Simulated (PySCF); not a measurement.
**C5H8 (cis-1,3-Pentadiene) at 4 levels**

Aim: a comparison of 4 runs (HF/STO-3G, PBE0/def2-SVP, SVWN5/6-311G**, CCSD(T)/STO-3G) of C5H8 (cis-1,3-Pentadiene). Input form: a Python script.

The calculation is run with PySCF 2.14.0.

## (1) Starting point

C5H8: 13 atoms, total charge 0, spin state singlet. SMILES: `C=C/C=C\C`. Geometry: relaxed at GFN2-xTB. This is one conformer, not always the lowest.

Bond lengths: C1–C2 1.329 Å, C2–C3 1.446 Å, C3–C4 1.334 Å, C4–C5 1.497 Å, C1–H6 1.078 Å, C1–H7 1.077 Å, C2–H8 1.081 Å, C3–H9 1.083 Å, C4–H10 1.082 Å, C5–H11 1.087 Å, C5–H12 1.090 Å, C5–H13 1.090 Å. Some angles: C1–C2–C3 123.3°, C2–C3–C4 125.3°, C3–C4–C5 125.4°, C1–C2–H8 119.8°, C3–C2–H8 116.9°, C2–C1–H6 121.5°, C2–C1–H7 122.1°, C2–C3–H9 115.5°, C4–C3–H9 119.2°, C3–C4–H10 118.7°.

## (2) Energy and gradient at HF/STO-3G (run 1)

The input, geometry.xyz:

```xyz
13
C5H8
C     -0.052630     1.206930    -2.120810
C      0.193450     0.555150    -0.988710
C     -0.846290     0.078050    -0.104550
C     -0.643410    -0.576060     1.040590
C      0.694560    -0.930860     1.610250
H     -1.059680     1.417030    -2.443220
H      0.737330     1.555830    -2.763670
H      1.214730     0.360270    -0.691550
H     -1.860250     0.281250    -0.424610
H     -1.501670    -0.885630     1.621460
H      0.582560    -1.475440     2.544040
H      1.282130    -0.033670     1.805000
H      1.259170    -1.552860     0.915790
```

The input, calc.py:

```python
# cis-1,3-Pentadiene
from pyscf import gto, scf

mol = gto.M(
    atom='geometry.xyz',
    basis='sto-3g',
    verbose=3,
    charge=0,
    max_memory=1860,
)

calc0 = scf.RHF(mol)
calc0.conv_tol = 1e-10
calc0.kernel()
if not calc0.converged:
    calc0 = calc0.newton().run(calc0.mo_coeff, calc0.mo_occ)

energy = calc0.e_tot
print('E = %.10f Eh' % energy)
grad = calc0.nuc_grad_method().kernel()
calc0.analyze()
```

On the command line:

```
$ OMP_NUM_THREADS=1 python calc.py
```

Log:

```text
converged SCF energy = -191.600582416589
E = -191.6005824166 Eh
--------------- RHF gradients ---------------
         x                y                z
0 C    -0.0055742144     0.0122900318    -0.0217272703
1 C    -0.0163710641    -0.0221572516     0.0395168308
2 C     0.0192156744     0.0225688966    -0.0400374371
3 C     0.0221951694    -0.0160698222     0.0277935264
4 C    -0.0186751840     0.0038497946    -0.0062936311
5 H     0.0028408234    -0.0007318890     0.0012590638
6 H    -0.0030341895    -0.0012575909     0.0026015644
7 H    -0.0018515729    -0.0004589436     0.0008287218
8 H     0.0010909520     0.0004159918    -0.0010920521
9 H     0.0023200175     0.0001402668    -0.0004283236
10 H    -0.0012135272    -0.0007977722     0.0014199734
11 H    -0.0004995132     0.0028333901    -0.0009250279
12 H    -0.0004433714    -0.0006251023    -0.0029159387
----------------------------------------------
**** MO energy ****
MO #1   energy= -11.0439291541976  occ= 2
MO #2   energy= -11.026882472183   occ= 2
MO #3   energy= -11.0238714601214  occ= 2
MO #4   energy= -11.0183684385501  occ= 2
MO #5   energy= -11.0127146534075  occ= 2
MO #6   energy= -1.04557676062649  occ= 2
MO #7   energy= -0.975369187072366 occ= 2
MO #8   energy= -0.884291253692793 occ= 2
MO #9   energy= -0.759747139356666 occ= 2
MO #10  energy= -0.684013629236408 occ= 2
MO #11  energy= -0.61392537539832  occ= 2
MO #12  energy= -0.572131528927079 occ= 2
MO #13  energy= -0.541099147890223 occ= 2
MO #14  energy= -0.522000560440074 occ= 2
MO #15  energy= -0.48846998438934  occ= 2
MO #16  energy= -0.472130626921644 occ= 2
MO #17  energy= -0.425086567952335 occ= 2
MO #18  energy= -0.388063320092733 occ= 2
MO #19  energy= -0.253453498473778 occ= 2
MO #20  energy= 0.2452048696666    occ= 0
MO #21  energy= 0.423597494692724  occ= 0
MO #22  energy= 0.588783531036385  occ= 0
MO #23  energy= 0.640292962413823  occ= 0
MO #24  energy= 0.685006337069382  occ= 0
MO #25  energy= 0.705490332949782  occ= 0
MO #26  energy= 0.713174838732447  occ= 0
MO #27  energy= 0.726185852213831  occ= 0
MO #28  energy= 0.735119055706232  occ= 0
MO #29  energy= 0.770060548578677  occ= 0
MO #30  energy= 0.896083422527982  occ= 0
MO #31  energy= 0.937392183658887  occ= 0
MO #32  energy= 1.03206491101478   occ= 0
MO #33  energy= 1.10540397524206   occ= 0
 ** Mulliken atomic charges  **
charge of    0C =     -0.08460
charge of    1C =     -0.02997
charge of    2C =     -0.04903
charge of    3C =     -0.02169
charge of    4C =     -0.10736
charge of    5H =      0.03547
charge of    6H =      0.03652
charge of    7H =      0.03524
charge of    8H =      0.03227
charge of    9H =      0.03156
charge of   10H =      0.03853
charge of   11H =      0.04154
charge of   12H =      0.04151
Dipole moment(X, Y, Z, Debye):  0.13964, -0.14008,  0.24407
```

Run time: 3.9 s. Hardware: 1 thread of Intel Xeon at 2.70GHz, shared host; peak memory 0.12 GiB.

## (3) Energy and gradient at PBE0/def2-SVP (run 2)

The input, mol.xyz:

```xyz
13

C     -0.052630     1.206930    -2.120810
C      0.193450     0.555150    -0.988710
C     -0.846290     0.078050    -0.104550
C     -0.643410    -0.576060     1.040590
C      0.694560    -0.930860     1.610250
H     -1.059680     1.417030    -2.443220
H      0.737330     1.555830    -2.763670
H      1.214730     0.360270    -0.691550
H     -1.860250     0.281250    -0.424610
H     -1.501670    -0.885630     1.621460
H      0.582560    -1.475440     2.544040
H      1.282130    -0.033670     1.805000
H      1.259170    -1.552860     0.915790
```

The input, run.py:

```python
from pyscf import gto, dft

molecule = gto.M(
    atom='mol.xyz',
    verbose=3,
    max_memory=1860,
    charge=0,
    basis='def2-svp',
)

myscf = dft.RKS(molecule)
myscf.xc = 'pbe0'
myscf.grids.level = 5
myscf.conv_tol = 1e-10
myscf.kernel()
if not myscf.converged:
    myscf = myscf.newton().run(myscf.mo_coeff, myscf.mo_occ)

e_tot = myscf.e_tot
print('Final energy', e_tot)
grad = myscf.nuc_grad_method().kernel()
dip = myscf.dip_moment()
pop, q = myscf.mulliken_pop()
```

On the command line:

```
$ OMP_NUM_THREADS=1 python run.py
```

Log:

```text
converged SCF energy = -194.918911792557
Final energy -194.91891179255651
[... 8 lines left out ...]
Dipole moment(X, Y, Z, Debye):  0.26096, -0.19029,  0.33027
[... 124 lines left out ...]
charge of   12H =      0.06075
```

Run time: 62 s. Hardware: 1 thread of Intel Xeon at 2.70GHz, shared host; peak memory 1.1 GiB.

Run 3 isn't shown in full; the table further down has it.

## (4) The energy at CCSD(T)/STO-3G (run 4)

The input, start.xyz:

```xyz
13
C5H8
C     -0.052630     1.206930    -2.120810
C      0.193450     0.555150    -0.988710
C     -0.846290     0.078050    -0.104550
C     -0.643410    -0.576060     1.040590
C      0.694560    -0.930860     1.610250
H     -1.059680     1.417030    -2.443220
H      0.737330     1.555830    -2.763670
H      1.214730     0.360270    -0.691550
H     -1.860250     0.281250    -0.424610
H     -1.501670    -0.885630     1.621460
H      0.582560    -1.475440     2.544040
H      1.282130    -0.033670     1.805000
H      1.259170    -1.552860     0.915790
```

The input, run.py:

```python
# cis-1,3-Pentadiene
from pyscf import gto, cc

molecule = gto.M(
    atom='start.xyz',
    basis='sto-3g',
    max_memory=1860,
    spin=0,
    verbose=4,
)

mf = molecule.RHF()
mf.conv_tol = 1e-10
mf.kernel()
if not mf.converged:
    mf = mf.newton().run(mf.mo_coeff, mf.mo_occ)

mycc = cc.CCSD(mf, frozen=5)
mycc.kernel()
e_t = mycc.ccsd_t()
etot = mycc.e_tot + e_t
print(f'total energy: {etot:.8f} hartree')
mf.analyze()
```

On the command line:

```
$ OMP_NUM_THREADS=1 python run.py
```

Log:

```text
PySCF version 2.14.0

[... 67 lines left out ...]
converged SCF energy = -191.600582416589
[... 31 lines left out ...]
One-electron Energy =                 -569.956673624265591
[... 7 lines left out ...]
MO #3   energy= -11.0238714601214  occ= 2
[... 5 lines left out ...]
MO #9   energy= -0.759747139356666 occ= 2
[... 5 lines left out ...]
MO #15  energy= -0.48846998438934  occ= 2
[... 5 lines left out ...]
MO #21  energy= 0.423597494692724  occ= 0
[... 5 lines left out ...]
MO #27  energy= 0.726185852213831  occ= 0
[... 5 lines left out ...]
MO #33  energy= 1.10540397524206   occ= 0
[... 49 lines left out ...]
Dipole moment(X, Y, Z, Debye):  0.13964, -0.14008,  0.24407
```

It took 1.4 s on 1 thread of Intel Xeon at 2.70GHz, shared host; peak memory 0.13 GiB.

## (5) Overview of the runs

```
run           level  integration grid      task  energy (Eh)  dipole moment (D) of the reference  HOMO energy (eV)  LUMO energy (eV)  wall time
  1       HF/STO-3G                 –  gradient  -191.600582                                0.31             -6.90              6.67      3.9 s
  2   PBE0/def2-SVP                 5  gradient  -194.918912                                0.46             -6.43             -0.64       62 s
  3  SVWN5/6-311G**                 5  gradient  -193.506527                                0.50             -5.63             -1.81       49 s
  4  CCSD(T)/STO-3G                 –    energy  -191.971360                                0.31             -6.90              6.67      1.4 s
```

## (6) Outcome

| quantity | value |
| --- | --- |
| run 4: total energy | -191.97136 Eh |
| run 4: dipole moment (Hartree–Fock density) | 0.31 D |
| run 4: HOMO energy (Hartree–Fock orbitals) | -6.90 eV |
| run 4: LUMO energy (Hartree–Fock orbitals) | 6.67 eV |
| run 4: HOMO–LUMO gap (Hartree–Fock orbitals) | 13.57 eV |
| run 4: correlation energy (5 core orbitals frozen) | -370.8 mEh |
| run 4: (T) correction | -3.46 mEh |
| run 4: T1 diagnostic | 0.002 |

In words: Over runs 1, 2, 3 the dipole moment (its size) runs from 0.31 D (HF/STO-3G) to 0.50 D (SVWN5/6-311G**). The two ends differ in method and basis. Over runs 1, 2, 3 the HOMO–LUMO gap runs from 3.81 eV (SVWN5/6-311G**) to 13.57 eV (HF/STO-3G). Totals of different functionals can't be ranked against each other. In runs 1, 4 the basis is minimal, so the values are rough. All runs together took 1.9 min, the longest 62 s.
